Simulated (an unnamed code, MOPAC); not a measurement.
Reaction (SMILES): C(C)C → [CH2]CC + H atom (the C-H bond breaks)

Wanted: bond dissociation energy (enthalpy at 298 K), in kcal/mol. Conventions: non-relativistic; no spin-orbit coupling; UHF or UKS for open shells; dispersion terms only where a functional's name holds one; six Cartesian d functions in 6-31G* and its kin unless marked 5d; valence correlation only. CBS(X,Y): correlation extrapolated as X^-3; Hartree-Fock from the larger set. The bracket is a focal-point correction in the basis named. First-principles rows: single points at B3LYP-D3(BJ) geometries (unnamed code), with unscaled harmonic terms from B3LYP/6-31G* at its own minima. Semi-empirical rows: MOPAC heats of formation at their own minima for 298 K.

```csv
species,coefficient,"E at B3LYP/6-31G* (unnamed code), Eh","E at PBE0/def2-TZVPD (unnamed code), Eh","H(298 K) - E, kcal/mol","heat of formation at PM6 (MOPAC), kcal/mol"
CCC,-1,-119.14411,-119.02878,68.75,-20.97
[CH2]CC,+1,-118.47096,-118.36005,59.53,12.12
H atom,+1,-0.50027,-0.50104,1.48,52.10
```

Coupled cluster (unnamed code) is a level with limits of its own, used here on species with T1 under 0.025 (0.045 for open shells) and stable references: RI-MP2/CBS(cc-pVTZ,cc-pVQZ)+[CCSD(T)-MP2]/cc-pVTZ. Value to compare with, RI-MP2/CBS(cc-pVTZ,cc-pVQZ)+[CCSD(T)-MP2]/cc-pVTZ (unnamed code): 102.3 kcal/mol. 1 Eh = 627.5095 kcal/mol.

Question: Compute it at each level from the table, and compare with RI-MP2/CBS(cc-pVTZ,cc-pVQZ)+[CCSD(T)-MP2]/cc-pVTZ (unnamed code).

Answer: 
- B3LYP/6-31G*: the sum of coefficient times E is 0.17288 Eh, or 108.48 kcal/mol; the thermal terms add -7.74. Result: 100.7 kcal/mol. Its difference against RI-MP2/CBS(cc-pVTZ,cc-pVQZ)+[CCSD(T)-MP2]/cc-pVTZ (unnamed code) is -1.6 kcal/mol.
- PBE0/def2-TZVPD: the sum of coefficient times E is 0.16769 Eh, or 105.23 kcal/mol; the thermal terms add -7.74. Result: 97.5 kcal/mol. Its difference against RI-MP2/CBS(cc-pVTZ,cc-pVQZ)+[CCSD(T)-MP2]/cc-pVTZ (unnamed code) is -4.8 kcal/mol.
- PM6: the sum of coefficient times heat of formation is 85.19 kcal/mol; it needs no thermal term. Its difference against RI-MP2/CBS(cc-pVTZ,cc-pVQZ)+[CCSD(T)-MP2]/cc-pVTZ (unnamed code) is -17.1 kcal/mol.
